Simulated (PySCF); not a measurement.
Problem. Write Cartesian coordinates for InChI=1S/C3H3NS/c4-2-1-3-5/h3H,1H2 as optimised with PBE0-D3(BJ)/def2-SVP.

Solution. 
```xyz
8
C3H3NS angstrom
N     -2.177    1.177    0.706
C     -1.400    0.416    0.310
C     -0.397   -0.517   -0.190
C      1.004    0.024   -0.066
S      2.118   -0.052   -1.224
H     -0.465   -1.444    0.410
H     -0.611   -0.786   -1.235
H      1.234    0.475    0.913
```

Orientation and origin are arbitrary. Atoms count from 1 in this order. The 2 C–C bonds span 1.458 Å (C2–C3, drawn single) to 1.507 Å (C3–C4, drawn single), a spread of 0.049 Å.

Bonds between heavy atoms (Å): N1≡C2 1.157, C2–C3 1.458, C3–C4 1.507, C4=S5 1.608.

Computed with PBE0-D3(BJ)/def2-SVP geometry optimisation, gas phase (PySCF).

Point group: C1 (no symmetry element, even within 0.4 Å). PBE0-D3(BJ)/def2-SVP frequencies: not computed here. The numbers are those of one conformer (C2–C3–C4–S5 -135°).

The run took 13 s of wall time on one thread, x86-64 server (shared host). This is the geometry optimisation.
